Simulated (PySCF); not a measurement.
Ligand series Mo(CO)5L. All species are isolated molecules in the gas phase. One relaxed conformer stands for each flexible species; it need not be the lowest. Multiplicities are imposed; where one is given, others were not computed. Strings in code marks are SMILES.

These are PySCF 2.14.0 with B3LYP-D3(BJ)/def2-TZVP // BP86-D3(BJ)/def2-SVP values and carry that method's errors. B3LYP has the VWN-RPA correlation part, as in Gaussian. 

```
species                            HOMO–LUMO gap (eV)  LUMO (eV)
---------------------------------  ------------------  ---------
L = CO ([Mo(CO)6])                               4.91      -2.29
L = H2O ([Mo(CO)5(H2O)])                         3.62      -2.75
L = CS ([Mo(CO)5(CS)])                           4.20      -2.72
L = O(CH3)2                                      3.85      -2.40
ligand removed ([Mo(CO)5])                       3.26      -3.68
free ligand H2O                                  8.90          –
free ligand CS (`[C-]#[S+]`)                     6.05      -2.65
free ligand pyridine (`c1ccncc1`)                6.09      -1.12
```
